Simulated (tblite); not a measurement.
Species: C2H9OP3.
Structure used (GFN2-xTB), in Å, numbered top down from 1:
```xyz
15
C2H9OP3 angstrom
C     -1.7251   -0.5740    0.3006
P     -0.5449    0.0362   -0.9640
O     -1.0225   -0.1512   -2.3427
P     -0.0574    2.0897   -0.3880
C      1.0434   -0.8336   -0.5849
P      2.0075    0.2514    0.5636
H     -2.6554   -0.0221    0.1741
H     -1.9160   -1.6288    0.1092
H     -1.3452   -0.4301    1.3084
H     -1.1926    2.5584   -1.0514
H      0.7315    2.2153   -1.5294
H      0.8597   -1.8307   -0.1797
H      1.5836   -0.9290   -1.5316
H      2.9726   -0.7073    0.8851
H      1.2562   -0.0364    1.7030
```

All values are computed: GFN2-xTB (tblite) harmonic vibrations without scaling, gas phase. The method is semi-empirical: single wavenumbers can be off by several per cent or more. Modes of hydrogen on phosphorus can be 10 to 20 % off. One conformer, not necessarily the lowest.

Harmonic wavenumbers (cm⁻¹): 62.0, 131.8, 150.5, 167.6, 198.6, 234.2, 261.6, 281.2, 285.0, 320.2, 478.6, 647.4, 661.6, 695.0, 736.8, 741.4, 765.0, 817.8, 842.2, 857.2, 887.6, 1006.0, 1096.1, 1101.8, 1126.7, 1249.1, 1305.3, 1387.2, 1416.2, 1432.9, 2267.4, 2276.4, 2302.0, 2307.8, 2935.4, 2939.9, 2999.7, 3002.1, 3025.5.

A = 2311, B = 1473, C = 1199 MHz; mass 141.987 u (most abundant isotopes); point group C1, symmetry number 1.

Problem. What is the zero-point energy?

Solution. Half the sum of the wavenumbers: 22700 cm⁻¹ = 64.90 kcal/mol.

Problem. Give the ideal-gas entropy at 200 K and 1 bar in the rigid-rotor, harmonic-oscillator model (classical rotation).

Solution. Translation 38.81, rotation 27.57, vibration 16.44: S = 82.8 cal/(mol K).

Problem. And Cp and H(200 K) − H(0)?

Solution. Cp = 27.89 cal/(mol K), of which vibrations give 19.94 (their classical limit is 39 R = 77.5); H(200 K) − H(0) = 3.53 kcal/mol without the zero-point energy, 1.94 from vibrations.

Problem. Which modes carry the vibrational entropy at 200 K?

Solution. 62.0 cm⁻¹: 3.61; 131.8 cm⁻¹: 2.17; 150.5 cm⁻¹: 1.92; 167.6 cm⁻¹: 1.73; 198.6 cm⁻¹: 1.44; 234.2 cm⁻¹: 1.17 cal/(mol K); the other 33 give 4.41 together.

Problem. What must be added to the electronic energy to get the Gibbs energy at 200 K and 1 bar?

Solution. ZPE + [H(200 K) − H(0)] − T·S = 64.90 + 3.53 − 16.56 = 51.87 kcal/mol.

Problem. Blend soft modes into free rotors: weight 1/[1 + (100 cm⁻¹/ν̃)⁴] for the oscillator and the rest for a rotor with moment μB/(μ + B), μ = h/(8π²ν), B = 10⁻⁴⁴ kg m². What vibrational entropy results?

Solution. 15.97 cal/(mol K) in place of 16.44, which changes −T·S at 200 K by +0.09 kcal/mol.

Hindered rotation and anharmonicity are outside this model. Other conformers, if any are populated, would add a mixing term that is left out. The structure is chiral; the term R ln 2 for an equal mix with its mirror image is left out.
